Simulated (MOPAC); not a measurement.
# C6H12 (SMILES CC/C=C/CC) at MNDOD, part 2 of 2

MOPAC 23.2.5. The steps go on from the part before.

## (3) The doublet cation: a geometry optimisation at MNDOD

calc.mop

```
mndod disp charge=1 gnorm=0.05 doublet cycles=300 aux(precision=9) threads=1
C6H12, MNDOD

C     -1.204132 +1    -2.479930 +1    -0.463701 +1
C      0.173477 +1    -1.894851 +1    -0.791903 +1
C      0.545110 +1    -0.698349 +1     0.041654 +1
C      0.561853 +1     0.581933 +1    -0.374637 +1
C      0.966045 +1     1.774636 +1     0.449180 +1
C     -0.209752 +1     2.645003 +1     0.905035 +1
H     -1.406679 +1    -3.366274 +1    -1.099475 +1
H     -1.271049 +1    -2.804791 +1     0.594258 +1
H     -2.013829 +1    -1.744699 +1    -0.645497 +1
H      0.208603 +1    -1.648753 +1    -1.878439 +1
H      0.948807 +1    -2.682643 +1    -0.637725 +1
H      0.830864 +1    -0.950881 +1     1.068743 +1
H      0.276038 +1     0.834598 +1    -1.401666 +1
H      1.547468 +1     1.459348 +1     1.346348 +1
H      1.665448 +1     2.397760 +1    -0.157500 +1
H     -0.782177 +1     3.045555 +1     0.044114 +1
H      0.158150 +1     3.510174 +1     1.494068 +1
H     -0.913450 +1     2.077332 +1     1.546732 +1
```

Command:

```console
$ mopac calc.mop
```

calc.out, cut to the lines that bear on the results:

```text
MOPAC v23.2.5
MNDOD CALCULATION RESULTS
[...]
 *  GNORM      - EXIT WHEN GRADIENT NORM DROPS BELOW 0.050
[...]
           Empirical Formula: C6 H12  =    18 atoms
      MOLECULAR POINT GROUP   :   C2
[...]
 CYCLE:     1 TIME:   0.000 TIME LEFT:  2.00D  GRAD.:   186.877 HEAT:  198.4028
[...]
 CYCLE:   103 TIME:   0.000 TIME LEFT:  2.00D  GRAD.:     0.045 HEAT:  192.5340
[...]
     SCF FIELD WAS ACHIEVED
[...]
                              SUM =        192.53403 KCAL/MOL = FINAL HEAT OF FORMATION
          TOTAL ENERGY            =       -929.10387 EV
          ELECTRONIC ENERGY       =      -3941.87028 EV
          CORE-CORE REPULSION     =       3012.76640 EV
          COSMO AREA              =        153.23 SQUARE ANGSTROMS
          COSMO VOLUME            =        139.99 CUBIC ANGSTROMS
          GRADIENT NORM           =          0.04547          =       0.01072 PER ATOM
          IONIZATION POTENTIAL    =         16.262927 EV
          ALPHA SOMO LUMO (EV)    =        -16.263 -6.952
          BETA  SOMO LUMO (EV)    =        -17.225 -8.210
          NO. OF ALPHA ELECTRONS  =         18
          NO. OF BETA  ELECTRONS  =         17
          MOLECULAR WEIGHT        =         84.1608         POINT GROUP:  C2
[...]
              NET ATOMIC CHARGES AND DIPOLE CONTRIBUTIONS
  ATOM NO.   TYPE          CHARGE      No. of ELECS.   s-Pop       p-Pop
    1          C           0.035144        3.9649     1.22419     2.74067
    2          C          -0.075597        4.0756     1.22080     2.85479
    3          C           0.185172        3.8148     1.28286     2.53197
    4          C           0.185184        3.8148     1.28288     2.53194
    5          C          -0.075581        4.0756     1.22083     2.85476
    6          C           0.035240        3.9648     1.22421     2.74055
    7          H           0.050345        0.9497     0.94966
    8          H           0.026127        0.9739     0.97387
    9          H           0.017531        0.9825     0.98247
   10          H           0.057650        0.9424     0.94235
   11          H           0.087556        0.9124     0.91244
   12          H           0.116062        0.8839     0.88394
[...]
 DIPOLE           X         Y         Z       TOTAL
 POINT-CHG.     0.999    -0.110    -0.307     1.051
 HYBRID         0.272    -0.031    -0.084     0.287
 SUM            1.271    -0.141    -0.391     1.338
[...]
 * JOB ENDED NORMALLY *
[...]
```

Wall time 0.3 s (1 thread of Intel Xeon 6975P-C (Granite Rapids), shared host).

The path in brief:

```csv
step,energy from the first frame kept (eV),largest force (eV/Å)
0,0.0000,5.6664
5,-0.2490,0.1955
10,-0.2510,0.1479
15,-0.2514,0.1374
20,-0.2517,0.0111
25,-0.2518,0.0111
30,-0.2518,0.0057
35,-0.2519,0.0596
40,-0.2523,0.1126
45,-0.2525,0.0787
50,-0.2529,0.0273
55,-0.2535,0.0309
60,-0.2538,0.0372
65,-0.2540,0.0288
70,-0.2540,0.0607
75,-0.2542,0.0035
80,-0.2543,0.0058
85,-0.2543,0.0058
90,-0.2543,0.0098
95,-0.2541,0.0159
100,-0.2545,0.0032
102,-0.2545,0.0010
```

After the run. Some bond lengths: C1–C2 1.545 Å, C2–C3 1.490 Å, C3–C4 1.435 Å, C4–C5 1.490 Å, C5–C6 1.545 Å, C1–H7 1.108 Å, C1–H8 1.107 Å, C1–H9 1.108 Å, C2–H10 1.113 Å, C2–H11 1.119 Å, C3–H12 1.098 Å, C4–H13 1.098 Å, C5–H14 1.113 Å, C5–H15 1.119 Å, C6–H16 1.107 Å, C6–H17 1.108 Å. Some angles: C1–C2–C3 113.6°, C2–C3–C4 124.9°, C3–C4–C5 124.9°, C4–C5–C6 113.6°, C1–C2–H10 109.0°, C1–C2–H11 108.3°, C3–C2–H10 111.6°, C3–C2–H11 107.4°, C2–C1–H7 109.0°, C2–C1–H8 111.5°.

## (4) Outcome

What follows sums up all 2 parts.

Level: MNDOD.

| quantity | value |
| --- | --- |
| run 1, MNDOD: total energy at the end | -34.47545 Eh |
| run 1, MNDOD: dipole moment | 0.03 D |
| run 1, MNDOD: HOMO energy | -9.78 eV |
| run 1, MNDOD: LUMO energy | 0.98 eV |
| run 1, MNDOD: HOMO–LUMO gap | 10.76 eV |
| run 1, MNDOD: heat of formation | -15.5 kcal/mol |
| doublet cation: total energy at the end | -34.14394 Eh |
| doublet cation: HOMO energy (over α and β) | -16.26 eV |
| doublet cation: LUMO energy (over α and β) | -8.21 eV |
| doublet cation: heat of formation | 192.5 kcal/mol |
| doublet cation: ⟨S²⟩ | 0.754 |
| adiabatic ionisation energy (to the doublet cation, no zero-point term) | 9.021 eV |

**Reading.** The adiabatic ionisation energy (to the doublet cation, no zero-point term) is 9.02 eV (208 kcal/mol). The optimisation (run 1, MNDOD) took 96 steps and changed the energy by -0.163 eV. The optimisation (doublet cation) took 102 steps and changed the energy by -0.254 eV.
